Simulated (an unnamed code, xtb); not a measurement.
Molecule: carbon monosulfide, CS (charge 0, singlet). SMILES: [S+]#[C-]

Atoms: C1, S2. Bonds: C1-S2.

Optimised bond lengths (Å) and angles (degrees) at several levels: GFN1-xTB with xtb; GFN2-xTB with xtb; HF/def2-TZVP with the unnamed code; PBE/def2-TZVP with the unnamed code; B3LYP-D3(BJ)/def2-TZVP with the unnamed code; PBE0/def2-TZVP with the unnamed code; wB97X-V/def2-TZVP with the unnamed code.

| coordinate | GFN1-xTB | GFN2-xTB | HF/def2-TZVP | PBE/def2-TZVP | B3LYP-D3(BJ)/def2-TZVP | PBE0/def2-TZVP | wB97X-V/def2-TZVP |
|---|---|---|---|---|---|---|---|
| C1-S2 | 1.517 | 1.521 | (withheld) | 1.546 | 1.532 | 1.529 | 1.523 |

Q: Some entries are withheld; supply them.

A: 
- C1-S2, HF/def2-TZVP: 1.510
